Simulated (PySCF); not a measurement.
## Exact simulation of a proton spin system

Molecule: Ethylisocyanate, C3H5NO.

Bonds (- single, = double, # triple, : aromatic): C1-C2 1.525 Å, C2-N3 1.419 Å, N3=C4 1.186 Å, C4=O5 1.160 Å. C1 carries H6, H7, H8; C2 carries H9, H10.

One computed conformer, non-relativistic, no solvent model, fast rotation and ring inversion assumed for equivalent nuclei. Geometry from GFN2-xTB; spin–spin couplings from B3LYP/pcJ-1 (spin–dipole term only in couplings to heteroatoms); σ from GIAO-PBE0/pcSseg-1; PySCF 2.14.0 with density-fitted response routines.

δ = σ(ref) − σ, references computed at the same level: TMS for ¹H (σref 31.72).

Shifts (ppm): H6/H7/H8 1.35, H9/H10 3.40.
Couplings (Hz): H6–H7, H6–H8, H7–H8: -13.5; H6–H9, H6–H10, H7–H9, H7–H10, H8–H9, H8–H10: 7.5; H9–H10: -14.4.

The 5-spin Hamiltonian (Zeeman plus full scalar coupling among like nuclei) was diagonalised exactly; lines are Lorentzian, 0.7 Hz wide, and the maxima above 3 % are listed with the tallest set to 100.

Question: Give the ¹H peak list of this spin system at 250 MHz.

Answer: 
```csv
Hz,ppm,height
861.4,3.445,15
853.8,3.415,48
846.4,3.385,49
838.9,3.355,17
345.0,1.380,50
337.5,1.350,100
330.0,1.320,48
```

Question: And at 700 MHz?

Answer: 
δ in ppm (height): 3.416 (16), 3.405 (50), 3.395 (50), 3.384 (17), 1.361 (51), 1.350 (100), 1.339 (49)

Question: Among coupled protons with different shifts, which pair is furthest from first order, and how does the field change that?

Answer: H6 and H9: Δν/J is about 68.3 at 250 MHz (close to first order) and 191.3 at 700 MHz (close to first order). J in Hz doesn't depend on the field, while Δν in Hz grows in proportion to it.

Unscaled 3J(H,H) at this level run about 10 % above measured values.

Wall times with 10 atoms in the input: PBE0/pcSseg-1 NMR shielding, 14 s; B3LYP/pcJ-1 indirect spin-spin coupling, 22 s. They ran on one thread (processor not recorded). Each time covers all that its run computed.
